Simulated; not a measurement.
PbSeO4 (P2₁/c, No. 14)

Method: dielectric-dependent PBEsol hybrid (plane waves, PAW).

Settings: plane-wave cutoff 460 eV, 4×4×4 k mesh, Fermi–Dirac smearing 0.01 eV, exact-exchange fraction 0.243 as found, scalar-relativistic PAW data made under PBE.

Cell: measured lattice: a = 6.9540 Å, b = 7.4070 Å, c = 8.7703 Å, α = γ = 90.00°, β = 127.41°.

For PbSeO4 (P2₁/c, No. 14), the band gap is 5.65 eV. The smallest direct gap on the k points sampled is 5.75 eV and the Γ–Γ gap is 7.11 eV.

Note: cell and atoms aren't relaxed at this level (largest force component 0.48 eV/Å, pressure -2.1 GPa); this is the monazite-type structure, and symmetry holds it in the calculation.

Spin–orbit coupling is not included; with these elements it can move the gap by several tenths of an eV or more.

Computed values are for the static lattice.

The program is a first-principles code.
